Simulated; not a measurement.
Pulling on the Si1–H2 bond in SiH (multiplicity 2 held). Energies count from the point at 1.530 Å.


Signs of static correlation in cc-pV(D+d)Z, with CASSCF(5,5), from runs.

```json
[
 {"R (Å)": "1.224", "T1 of restricted CCSD": "0.021", "⟨S²⟩ of UHF": "0.868", "largest double amplitude of restricted CCSD": "0.103", "weight of the CASSCF reference in MRCISD": "0.958", "CASSCF natural occupations": "1.99 1.93 1.00 0.07 0.02"},
 {"R (Å)": "1.377", "T1 of restricted CCSD": "0.021", "⟨S²⟩ of UHF": "0.806", "largest double amplitude of restricted CCSD": "0.093", "weight of the CASSCF reference in MRCISD": "0.957", "CASSCF natural occupations": "1.99 1.93 1.00 0.07 0.02"},
 {"R (Å)": "1.530", "T1 of restricted CCSD": "0.022", "⟨S²⟩ of UHF": "0.767", "largest double amplitude of restricted CCSD": "0.082", "weight of the CASSCF reference in MRCISD": "0.956", "CASSCF natural occupations": "1.98 1.93 1.00 0.06 0.03"},
 {"R (Å)": "1.683", "T1 of restricted CCSD": "0.023", "⟨S²⟩ of UHF": "0.767", "largest double amplitude of restricted CCSD": "0.092", "weight of the CASSCF reference in MRCISD": "0.955", "CASSCF natural occupations": "1.97 1.93 1.00 0.06 0.04"},
 {"R (Å)": "1.835", "T1 of restricted CCSD": "0.024", "⟨S²⟩ of UHF": "0.767", "largest double amplitude of restricted CCSD": "0.117", "weight of the CASSCF reference in MRCISD": "0.955", "CASSCF natural occupations": "1.96 1.92 1.00 0.06 0.05"},
 {"R (Å)": "2.065", "T1 of restricted CCSD": "0.030", "⟨S²⟩ of UHF": "0.822", "largest double amplitude of restricted CCSD": "___", "weight of the CASSCF reference in MRCISD": "0.954", "CASSCF natural occupations": "1.96 1.90 1.00 0.09 0.06"},
 {"R (Å)": "2.294", "T1 of restricted CCSD": "___", "⟨S²⟩ of UHF": "1.218", "largest double amplitude of restricted CCSD": "0.220", "weight of the CASSCF reference in MRCISD": "0.953", "CASSCF natural occupations": "1.95 1.85 1.00 0.14 0.05"},
 {"R (Å)": "2.677", "T1 of restricted CCSD": "0.072", "⟨S²⟩ of UHF": "1.557", "largest double amplitude of restricted CCSD": "0.330", "weight of the CASSCF reference in MRCISD": "0.952", "CASSCF natural occupations": "1.96 1.71 1.00 0.29 0.05"},
 {"R (Å)": "3.059", "T1 of restricted CCSD": "0.154", "⟨S²⟩ of UHF": "1.683", "largest double amplitude of restricted CCSD": "0.413", "weight of the CASSCF reference in MRCISD": "0.950", "CASSCF natural occupations": "1.96 1.50 1.00 0.50 0.04"},
 {"R (Å)": "3.518", "T1 of restricted CCSD": "0.330", "⟨S²⟩ of UHF": "1.736", "largest double amplitude of restricted CCSD": "0.255", "weight of the CASSCF reference in MRCISD": "0.950", "CASSCF natural occupations": "1.96 1.28 1.00 0.72 0.04"},
 {"R (Å)": "4.130", "T1 of restricted CCSD": "0.221", "⟨S²⟩ of UHF": "1.756", "largest double amplitude of restricted CCSD": "0.745", "weight of the CASSCF reference in MRCISD": "0.950", "CASSCF natural occupations": "1.96 1.12 1.00 0.88 0.04"},
 {"R (Å)": "4.895", "T1 of restricted CCSD": "0.491", "⟨S²⟩ of UHF": "1.761", "largest double amplitude of restricted CCSD": "0.143", "weight of the CASSCF reference in MRCISD": "0.950", "CASSCF natural occupations": "1.96 1.04 1.00 0.96 0.04"},
 {"R (Å)": "6.118", "T1 of restricted CCSD": "0.200", "⟨S²⟩ of UHF": "1.762", "largest double amplitude of restricted CCSD": "1.006", "weight of the CASSCF reference in MRCISD": "0.950", "CASSCF natural occupations": "1.96 1.01 1.00 0.99 0.04"}
]
```

Fill in the missing entries.


- 2.065, largest double amplitude of restricted CCSD: 0.164
- 2.294, T1 of restricted CCSD: 0.040

Doubts at one or more of the structures used: a restricted determinant that unrestricted orbitals would lower (RO-CCSD(T)/cc-pV(D+d)Z); T1 above 0.05 (RO-CCSD(T)/cc-pV(D+d)Z, U-CCSD(T)/cc-pV(D+d)Z); other coupled-cluster roots lie near (RO-CCSD(T)/cc-pV(D+d)Z); a spin-contaminated determinant (U-CCSD(T)/cc-pV(D+d)Z).
